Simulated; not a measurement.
System: sum formula Si2NH5F (charge 0, doublet). It need not be the lowest isomer of its formula. SMILES: [N]([SiH3])[SiH2]F
Coordinates optimised at B3LYP-D3(BJ)/def2-TZVP:
```xyz
9

Si     1.0933    -0.7469    -0.2174
F      2.0173     0.5435     0.0296
N     -0.5728    -0.4927    -0.0474
Si    -1.8318     0.6465     0.2254
H      1.4881    -1.7544     0.7885
H      1.3318    -1.1849    -1.6081
H     -2.2183     1.1064    -1.1349
H     -1.4230     1.8153     1.0402
H     -2.9860    -0.0196     0.8690
```
Charge 0, spin multiplicity 2.


Quantity: enthalpy of formation at 298 K (from the atomisation energy, B3LYP-D3(BJ)/def2-TZVP harmonic zero-point and thermal terms from the program, and the atoms' enthalpies of formation in the G2/97 table, which holds older values for B and Si; no spin-orbit terms, and no core term in the frozen-core levels), in kcal/mol. Correlated levels leave the core frozen unless marked. Open shells are spin-unrestricted. No spin-orbit coupling. No relativistic terms. The coupled-cluster limit lacks core correlation, which all-electron functionals hold. Basis-set limits of correlation are two-point, X^-3; Hartree-Fock from the larger set. [CCSD(T)-MP2]/basis is that difference in the basis named.

```csv
level,program,enthalpy of formation at 298 K (kcal/mol)
PBE0-D4/def2-TZVPD,unnamed code + dftd4,-48.3
r2SCAN0/def2-TZVPD,unnamed code,-46.9
CAM-B3LYP/def2-TZVPD,unnamed code,-61.8
wB97X-V/def2-TZVPD,unnamed code,-64.8
RI-MP2/cc-pV(Q+d)Z,unnamed code,-53.7
"RI-MP2/CBS(aug-cc-pV(T+d)Z,aug-cc-pV(Q+d)Z)",unnamed code,-63.2
CCSD/STO-3G,unnamed code,-34.7
CCSD/cc-pV(T+d)Z,unnamed code,-28.4
CCSD(T)/aug-cc-pV(D+d)Z,unnamed code,0.0
"RI-MP2/CBS(cc-pV(T+d)Z,cc-pV(Q+d)Z)+[CCSD(T)-MP2]/cc-pV(T+d)Z",unnamed code,-59.8
```
